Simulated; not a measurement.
Job for the program: R-B3LYP/def2-TZVPPD on NH3 (SMILES N). Files ending in .json are basis or fitting sets from the Basis Set Exchange.

Input:
```yaml
crystal:
  periodic: [false, false, false]
  atoms:
    - {symbol: N, position_ang: [-0.12997870, -0.12656687, -0.16964625]}
    - {symbol: H, position_ang: [-0.35564715, 0.83948725, 0.03754899]}
    - {symbol: H, position_ang: [-0.91526728, -0.69402891, 0.12766004]}
    - {symbol: H, position_ang: [0.66495904, -0.38287252, 0.40425204]}
basis:
  gaussian:
    orbitals: def2-TZVPPD.json
hamiltonian:
  xc: {name: B3LYP}
scf: {lower_state_search: off}
```

Program output:

```
WARN dft: RAYON_NUM_THREADS=1 ignored (pool sized by the plan → 1); use --threads N
Functional definition: B3LYP
these checks for a lower state are left out or cut short: stability, starts, cluster_reference, orbital_swaps, neighbouring_geometries, increment
integrals: 0.01 GiB planned
356 factors; their error is unknown
mean field: 0.15 GiB planned
mean field evaluation 1: about -1533.4427 eV, gradient 5.9e1 eV
mean field evaluation 2: about -1522.6140 eV, gradient 8.7e1 eV
mean field evaluation 4: about -1539.8998 eV, gradient 5.3e-1 eV
mean field evaluation 8: about -1539.8999 eV, gradient 2.6e-1 eV
mean field -1539.89998793 eV, -56.5902807748 hartree, gradient 5.2e-6 eV, S^2 0.000000; 0 other end points of the search recorded, 0 dependent functions left out
reference -1539.90015405 eV, -56.5902868796 hartree; 5, 5 occupied and 83, 83 virtual orbitals, 356 factors
Total energy: -1539.90015405 eV, -56.5902868796 hartree
Checks for a lower state left out: stability, starts, cluster_reference, orbital_swaps, neighbouring_geometries, increment
```

Self-consistency was reached.

Cost: very roughly 0.3 core-seconds.
